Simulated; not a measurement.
```yaml
crystal:
  periodic: [false, false, false]
  atoms:
    - {symbol: F, position_ang: [-0.362500, -1.451982, 1.978409]}
    - {symbol: C, position_ang: [-0.146057, -0.829411, 0.829691]}
    - {symbol: Xx, position_ang: [0.093753, -1.350686, -0.395882]}
    - {symbol: C, position_ang: [0.222636, -0.296480, -1.106669]}
    - {symbol: C, position_ang: [0.162025, 1.007527, -0.842825]}
    - {symbol: S, position_ang: [-0.168695, 0.923065, 0.878754]}
    - {symbol: H, position_ang: [0.259938, 1.929965, -1.387080]}
basis:
  gaussian: {orbitals: def2-SVP}
hamiltonian: {xc: {name: PBE}}
correlation: {method: rpa, electrons: outside_noble_gas}
```

```sh
$ dft run in.yaml --threads 2 --pin off --events-out ev --progress --plain --max-ram 4352MiB
```

It prints (some lines left out):

```
Error: YAML parse error: error: line 6 column 16: `Xx` is not an element symbol (H … Og, case-exact)
 --> <input>:6:16
4 |     - {symbol: F, position_ang: [-0.362500, -1.451982, 1.978409]}
5 |     - {symbol: C, position_ang: [-0.146057, -0.829411, 0.829691]}
6 |     - {symbol: Xx, position_ang: [0.093753, -1.350686, -0.395882]}
7 |     - {symbol: C, position_ang: [0.222636, -0.296480, -1.106669]}
8 |     - {symbol: C, position_ang: [0.162025, 1.007527, -0.842825]}
```

Q: Something in this input is off. What?

A: An element symbol is wrong. The input was rejected before any iteration.
